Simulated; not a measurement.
Ideal-gas functions of AlBH₆Si (`[BH2][AlH][SiH3]`) at 298.15 K and 1 bar, from a frequency run at PBE0-D4/def2-TZVP.

Molar mass 71.93 g/mol, point group C1 (symmetry number 1), electronic degeneracy 1, moments of inertia 32.846, 181.451, 204.384 u Å². Harmonic wavenumbers (cm⁻¹, unscaled): 31, 98, 210, 329, 359, 383, 404, 549, 563, 606, 833, 871, 932, 941, 1142, 1887, 2187, 2198, 2205, 2556, 2630.

Use S(trans) = R[1.5 ln M + 2.5 ln T − 1.1517]; rotational temperatures θ = 24.2544 K / I; S(rot) = R[ln(√π/σ · √(T³/θAθBθC)) + 1.5]; for each mode x = 1.438777 ν̃/T, S = R[x/(eˣ − 1) − ln(1 − e⁻ˣ)] and H = RT x/(eˣ − 1); 1 cm⁻¹ = 0.0119627 kJ/mol; R = 8.31446 J/(mol·K).

Question: By hand: the entropy, in J/(mol·K).

Answer: Translation 162.2. Rotation: θ = 0.7384, 0.1337, 0.1187 K, giving 106.8. Vibration, mode by mode: 24.12, 14.62, 8.55, 5.29, 4.71, 4.30, 3.97, 2.29, 2.17, 1.84, 0.76, 0.66, 0.51, 0.50, 0.22, 0.01, 0.00, 0.00, 0.00, 0.00, 0.00, in all 74.5. Electronic 0.0. Sum 343.5 J/(mol·K).

Question: By hand: H − E and G − E in kJ/mol, counted from the electronic energy.

Answer: Zero-point energy ½ × 21914 × 0.0119627 = 131.1; thermal vibration 11.3; translation, rotation and pV give 4 RT = 9.9. H − E = 152.3 kJ/mol, and G − E = 152.3 − 298.15 × 343.5/1000 = 49.9 kJ/mol.

Vibration gives 22 % of the entropy, 38.7 J/(mol·K) of it from the modes under 150 cm⁻¹: soft modes count most, and the harmonic formula is weakest for them. The sum counts one conformer and one mirror image; others add a mixing term.

Wall times of runs on this molecule (9 atoms): PBE0-D4/def2-TZVP relaxation, 10 s; PBE0-D4/def2-TZVP vibrational analysis, 57 s. They ran on 2 threads of AMD EPYC 9B14. The hosts were shared, and the program was a development build.
